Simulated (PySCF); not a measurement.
Shieldings and the share of exact exchange

Molecule: `InChI=1S/C4H6O/c1-5-4-2-3-4/h2-4H,1H3`.

Bonds (- single, = double, # triple, : aromatic): C1-O2 1.395 Å, O2-C3 1.391 Å, C3-C4 1.473 Å, C4=C5 1.304 Å, C5-C3 1.490 Å. C1 carries H6, H7, H8; C3 carries H9; C4 carries H10; C5 carries H11.

GIAO shieldings (ppm, equivalent atoms averaged) in PySCF 2.14 on the PBE0-D3(BJ)/def2-SVP geometry, basis pcSseg-2, gas phase, non-relativistic:

| functional | exact exchange (%) | σ(C3) | σ(C1) | σ(O2) |
| --- | --- | --- | --- | --- |
| BLYP | 0 | 116.1 | 116.5 | 254.7 |
| BP86 | 0 | 120.2 | 120.9 | 262.2 |
| PBE | 0 | 120.5 | 121.3 | 261.7 |
| B3LYP | 20 | 123.2 | 122.1 | 265.9 |
| mPW1PW91 | 25 | 128.2 | 127.0 | 274.0 |
| BHandHLYP | 50 | 132.8 | 129.2 | 278.8 |
| HF | 100 | 147.5 | 140.0 | 296.6 |

Problem. Fit each shielding as a line in the percentage of exact exchange.

Solution. σ(C3) = 119.0 + 0.29 x (rms 1.6 ppm); σ(C1) = 119.6 + 0.20 x (rms 1.8 ppm); σ(O2) = 260.2 + 0.37 x (rms 2.9 ppm). The functionals also differ in their semilocal parts, which the line can't hold; Hartree–Fock has no correlation at all.

Problem. What does the line predict for PBE0 (25 %), and what does the run give?

Solution. σ(C3): 126.2 predicted, 128.9 computed; σ(C1): 124.6 predicted, 127.7 computed; σ(O2): 269.4 predicted, 274.3 computed ppm.

Cost: 8 timed runs behind this (inputs of 11 atoms) took 12 to 38 s of wall time each (median 30 s), on one thread (processor not recorded). Of these: HF/pcSseg-2 NMR shielding, 12 s; mPW1PW91/pcSseg-2 NMR shielding, 22 s; BHandHLYP/pcSseg-2 NMR shielding, 26 s; B3LYP/pcSseg-2 NMR shielding, 34 s; PBE/pcSseg-2 NMR shielding, 38 s; BP86/pcSseg-2 NMR shielding, 38 s. This isn't a like-for-like benchmark.
